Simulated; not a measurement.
Consider the formal exchange of groups at a C–C bond: `C/C=C(\F)C=S` + CH₃SH → `C/C=C(\F)CS` + `C=S`.

Computed with an electronic-structure code on PBE0-D4/def2-TZVP structures; ΔE is electronic, products minus reactants. CBS: MP2 limit from def2 TZ/QZ plus the TZ coupled-cluster correction, frozen cores. This one scheme is used for every species. Double bonds are as drawn, so ΔE can hold a change between cis and trans. Functionals use def2-TZVPP. Each species was taken in one conformer, which may not be the lowest.

Q: Is it downhill or uphill in electronic energy at CCSD(T)/CBS, and by how much? (Estimate.)

A: Computed: Uphill: ΔE = +6.0 kcal/mol.

Q: What do these levels give: r2SCAN-D4, PBE0-D4, ωB97X-V, HF/def2-QZVPP, SCS-MP2/def2-QZVPP, HF/CBS(def2)? (Best estimate.)

A: Computed: r2SCAN-D4 10.1, PBE0-D4 8.7, ωB97X-V 6.4, HF/def2-QZVPP 5.4, SCS-MP2/def2-QZVPP 5.7, HF/CBS(def2) 5.4 kcal/mol.

Largest T1 diagnostic among the species: 0.016.

From PBE to PBE0 (25 % exact exchange), in def2-TZVPP and without D4, ΔE moves by −1.2 kcal/mol.

Wall times of runs on species here: CCSD(T)/def2-QZVPP single point (2 runs), 14 to 19 s each. They ran on 2 to 4 threads of Arm Neoverse V1 or Intel Xeon 6975P-C. Shared hosts; development build.
